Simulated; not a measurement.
# KY₂: from a trial structure to a relaxed crystal

Method: DFT PBE, scalar-relativistic, plane waves, PAW.

The start puts KY₂ on the cubic Laves (C15) structure type (Fd-3m, No. 227), with K in place of Mg, Y in place of Cu, at a guessed volume.

The final relaxation ran on this input, with the default PAW datasets:

```yaml
crystal:
  lattice:
    - [0.0, 5.0139836853, 5.0139836853]
    - [5.0139836853, 0.0, 5.0139836853]
    - [5.0139836853, 5.0139836853, 0.0]
  atoms:
    - { symbol: K, position: [0.5, 0.5, 0.5] }
    - { symbol: K, position: [0.75, 0.75, 0.75] }
    - { symbol: "Y", position: [0.125, 0.125, 0.125] }
    - { symbol: "Y", position: [0.625, 0.125, 0.125] }
    - { symbol: "Y", position: [0.125, 0.125, 0.625] }
    - { symbol: "Y", position: [0.125, 0.625, 0.125] }
basis:
  ecutwfc: 420
kpoints:
  mp_grid: { grid: [8, 8, 8] }
hamiltonian:
  xc: pbe
scf:
  occupations: { method: gaussian, width: 0.1 }
output:
  forces: true
  stress: true
  eigenvalues: true
relax:
  adjacent_minimum: "off"
  f_tol: 0.01
  max_steps: 80
  cell: { stress_tol: 0.05 }
```

Launched as:

```bash
dft run input.yaml --threads 1 --pin off --max-ram 2560MiB --backend cpu --events-out ev --progress --plain --runs-dir out
```

Time: 63 s on 1 thread of Arm Neoverse V1, with other jobs on the host, peak memory 0.56 GiB.

End of the output:

```
SCF converged after 5 iterations
Free energy (F): -18466.884321 eV
Harris-Foulkes:  -18466.884321 eV  (|F-HF|=2.91e-11)
Internal energy: -18466.812255 eV  (E = F + TS)
E sigma→0 (E₀):  -18466.848288 eV
Entropy (-TS):   -0.072065 eV (-12.011 meV/atom)
Fermi energy:    5.920200 eV
--- Per-component energies (eV) ---
  E_band       = -849.973550
  E_kinetic    = 1718.560911
  E_local      = -4255.398694  (includes V_loc(G=0)·N_el)
  E_nonlocal   = 227.855934
  E_hartree    = 1423.100952
  E_xc         = -956.079266
  E_vxc        = -1115.957982  (∫ρ·V_xc dr)
  E_paw        = -12865.324638  (= ΣΔE_a)
  E_vpaw       = -271.235597  (= ΣTr[D̂ρ^β])
  E_aug_tail   = 0.000006  (compensation charges beyond the density's cutoff)
  E_ewald      = -3759.527460
  E_smearing   = -0.072065  (= −TS)
  E_closure    = 0.000000  (closes the sum)
  Σ components = -18466.884321   (vs F -18466.884321, Δ=0.00e0)
--- Forces (eV/Å), atoms counted from 1 ---
  atom   1  K      0.00000000     0.00000000     0.00000000
  atom   2  K      0.00000000     0.00000000     0.00000000
  atom   3  Y      0.00000000     0.00000000     0.00000000
  atom   4  Y      0.00000000     0.00000000     0.00000000
  atom   5  Y      0.00000000     0.00000000     0.00000000
  atom   6  Y      0.00000000     0.00000000     0.00000000
  max |Σ_I F_I| component: 7.23e-20 eV/Å
--- Stress (GPa, compression-positive) ---
        0.001421       0.000000       0.000000
        0.000000       0.001421       0.000000
        0.000000       0.000000       0.001421
  P = ⅓ Tr σ = 0.0014 GPa (0.014 kbar)
--- Relaxed structure (3 steps of the walk, 3 accepted, 1 SCFs on fresh bases) ---
  F+E_penalty+E_count = -18466.88432082 eV   max|allowed force component| = 1.831e-18 eV/Å   (the final SCF, on the basis selected at the relaxed cell)
  cell:  # Å, volume = 255.3108 Å³
    - [0.000000, 5.035158, 5.035158]
    - [5.035158, 0.000000, 5.035158]
    - [5.035158, 5.035158, 0.000000]
  atoms:
    - { symbol: K, position: [0.5, 0.5, 0.5] }
    - { symbol: K, position: [0.750000, 0.750000, 0.750000] }
    - { symbol: Y, position: [0.125, 0.125, 0.125] }
    - { symbol: Y, position: [0.625, 0.125, 0.125] }
    - { symbol: Y, position: [0.125, 0.125, 0.625] }
    - { symbol: Y, position: [0.125, 0.625, 0.125] }
```

Total energies depend on the potentials used, so only differences within one code and one set of settings carry meaning.

The result has space group Fd-3m (No. 227). K has 12 Y at 4.17 Å and 4 K at 4.36 Å; around Y lie 6 Y at 3.56 Å and 6 K at 4.17 Å.

Against the elements it lies at 0.57 eV/atom. Energies over the elements count from the elements' standard structures at the same level, with no empirical corrections.

For metals, differences of a few meV/atom aren't resolved.

A structure relaxed within its symmetry needn't be a true minimum.